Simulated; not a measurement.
We consider chalcopyrite AgGaSe2, described by rVV10 (PAW).

Run with plane-wave cutoff 520 eV, 8×8×8 k mesh, Fermi–Dirac smearing 0.01 eV, no spin polarisation, scalar-relativistic PAW data made under PBE.

Cell (relaxed at this level):

```
CELL_PARAMETERS angstrom
     -3.04089     3.04089     5.62476
      3.04089    -3.04089     5.62476
      3.04089     3.04089    -5.62476
ATOMIC_POSITIONS crystal
  Ga 0.50000 0.50000 0.00000
  Ga 0.25000 0.75000 0.50000
  Ag 0.00000 0.00000 0.00000
  Ag 0.75000 0.25000 0.50000
  Se 0.87500 0.84666 0.47166
  Se 0.15334 0.62500 0.02834
  Se 0.37500 0.40334 0.52834
  Se 0.59666 0.12500 0.97166
```

Predict the bulk modulus and pressure derivative B′ of the bulk modulus.


- bulk modulus: 51.5 GPa
- pressure derivative B′ of the bulk modulus: 4.7

The run finds no gap.

Note: the gap of the solid is closed in this run; this level leaves the solid without a gap, although one is measured; the bulk modulus comes from volumes at which shape and atoms were relaxed.

Static lattice: no zero-point or thermal effects.

The result took very roughly 40 core-minutes.

The program is a code for electronic structure.
